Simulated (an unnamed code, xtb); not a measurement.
# C4H4F+: which of two isomers lies lower

We compare a, `FC1=C[CH+]C1`, a singlet, with b, `FCc1c[cH+]1`, a singlet. Both are isolated ions in the gas phase, relaxed with PBE0-D3(BJ)/def2-SVP; the shapes shown needn't be the lowest conformers.

a (Å):

```
atom    x (Å)    y (Å)    z (Å)
   C  -1.0152  -0.4756   0.6586
   C  -1.0951  -1.8679   0.5033
   C  -0.2992  -1.6792  -0.6045
   C   0.1033  -0.2381  -0.3127
   F  -1.7922   0.3482   1.2059
   H  -1.7107  -2.6723   0.9083
   H  -0.1366  -2.2969  -1.4975
   H  -0.0635   0.5177  -1.0963
   H   1.1006  -0.1223   0.1390
```

b (Å):

```xyz
9

C    -1.6545   -1.3584   -0.6075
C    -0.4413   -0.9008    0.0789
C     0.6143   -0.0267    0.1442
C     0.4824   -0.9897    1.0902
F    -1.9064   -0.6101   -1.6916
H    -1.5106   -2.4251   -0.8724
H    -2.4900   -1.3175    0.1198
H     1.1573    0.8256   -0.2722
H     0.8471   -1.4791    1.9972
```

Energies in hartree; the thermal terms are from PBE0-D3(BJ)/def2-SVP harmonic frequencies (ideal gas, rigid rotor, one conformer each, 298.15 K, 1 atm) and include the zero-point energy:

```
                              a           b
E, CCSD(T)/def2-SVP  −253.431124  −253.424206
    E, MP2/def2-SVP  −253.371091  −253.365908
  E, MP2/def2-TZVPP  −253.835494  −253.829129
  zero-point energy     0.068298     0.066753
       H(298 K) − E     0.073718     0.072718
       G(298 K) − E     0.040717     0.038717
```

**Question.** Correct the CCSD(T) difference for the basis set by the MP2 change, then work out ΔE, ΔE₀, ΔH and ΔG for a → b in kcal/mol (1 Eh = 627.51 kcal/mol) and the equilibrium ratio [b]/[a].

**Answer.** 1. Differences b − a: CCSD(T) +0.006918, MP2 in the small set +0.005183, MP2 in the large set +0.006365 Eh.
2. ΔE = +0.006918 + (+0.006365 − (+0.005183)) = +0.008100 Eh = +5.08 kcal/mol.
3. ΔE₀ = ΔE + ΔZPE = +0.008100 + (−0.001545) Eh = +4.11 kcal/mol.
4. ΔH = ΔE + (−0.001000) Eh = +4.46 kcal/mol.
5. ΔG = ΔE + (−0.002000) Eh = +3.83 kcal/mol, so ΔS = (ΔH − ΔG)/T = +8.8 J/(mol K).
6. kT = 0.9442 mEh, so K = [b]/[a] = exp(−ΔG/kT) = exp(−6.46) ≈ 0.0016.

Structure a is favoured at this temperature. An error of 1 kcal/mol in ΔG would change K by a factor of 5.4. HF/def2-SVP gave ΔE the other sign. Mirror images and further conformers aren't counted.

As drawn, b has 3 C∷C in place of 1 C=C, 2 C–C (∷ is an aromatic bond). Structure a has a 4-membered ring, b a 3-membered ring (with an aromatic ring).

Other levels gave ΔE = +6.0 (GFN2-xTB); +9.8 (HF/STO-3G, GFN2-xTB geometries); +5.1 (r2SCAN-D4/def2-SVP, GFN2-xTB geometries); +5.6 (PBE0-D3(BJ)/def2-SVP); −5.0 (HF/def2-SVP); +3.3 (MP2/def2-SVP); +4.3 (CCSD(T)/def2-SVP) kcal/mol. The correlated steps freeze 5 core orbitals. Programs: unnamed code, xtb 6.7.1.

Wall time of the runs with 9 atoms in the input: unnamed code (12 runs), 0.2 to 98 s each. They ran on one thread of Intel Xeon Platinum 8488C (Sapphire Rapids). The times give a sense of scale. The hosts were shared with other jobs. The unnamed code was a development build.
